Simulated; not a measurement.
# CH₃F ··· OCS

The pair of CH₃F (SMILES CF, atoms 1–5) and OCS (SMILES O=C=S, atoms 6–8), both closed shells, in one local arrangement (a lower one may exist), relaxed at PBE0-D4/def2-TZVP:

```xyz
8
angstrom
C -0.0888 0.0266 -1.4772
F -0.3304 0.9386 -0.4709
H 0.6895 0.4218 -2.1334
H -1.0101 -0.1284 -2.0427
H 0.2394 -0.9135 -1.0301
O 0.4708 -1.1531 1.6864
C 0.1973 -0.2203 2.3071
S -0.1678 1.0282 3.1606
```

Computed with an electronic-structure code (basis: def2-TZVPPD, with def2-QZVPPD for the basis limit); correlated methods freeze the cores. B3LYP uses VWN-RPA correlation. Extrapolation: Hartree–Fock as exp(−7.88 √X), correlation as X^−2.97. Interaction energies count from these two fragments, frozen as in the pair, with the counterpoise correction; negative means bound.

What is the interaction energy by CCSD(T) at an estimated basis limit (MP2 extrapolated from triple and quadruple zeta, plus CCSD(T) − MP2 in triple zeta)? (To be estimated.)

The calculation gives: -1.75 kcal/mol. Hartree–Fock alone gives -0.32 kcal/mol at the basis limit. It counts from the two fragments frozen as in the pair.

The same quantity by other methods in triple zeta, and each one's difference from that estimate:
| method | E_int (kcal/mol) | difference |
| --- | --- | --- |
| PBE-D4 | -1.68 | 0.07 |
| revPBE-D4 | -1.39 | 0.36 |
| BLYP-D4 | -1.52 | 0.23 |
| r2SCAN-D4 | -1.75 | 0.00 |
| B97M-V | -1.63 | 0.12 |
| PBE0-D4 | -1.65 | 0.10 |
| B3LYP-D4 | -1.72 | 0.03 |
| HSE06-D4 | -1.63 | 0.12 |
| wB97X-V | -1.78 | -0.02 |
| wB97M-V | -1.72 | 0.03 |
| B2PLYP | -0.94 | 0.81 |
| HF | -0.32 | 1.43 |
| MP2 | -1.53 | 0.22 |
| CCSD | -1.35 | 0.40 |
| CCSD(T) | -1.57 | 0.18 |
Differences are method less estimate.

Which atoms make the shortest contact between the fragments?

H5 and O6, 2.74 Å apart.

Basis-set superposition shift (counterpoise-corrected less uncorrected): CCSD(T) 0.43; MP2 0.41; HF 0.03; PBE0-D4 0.04; wB97M-V 0.04 kcal/mol.

No T1 diagnostic of these runs exceeds 0.021.

For scale, one of the runs: CCSD(T)/def2-TZVPPD, 256 basis functions, launched by `dft run in.yaml --threads 4 --pin off --events-out ev --progress --plain --max-ram 9574MiB`. Time: 2.4 min of wall clock on 4 CPU threads of an Arm Neoverse V2; the host was shared. Peak host memory: 6 GiB.
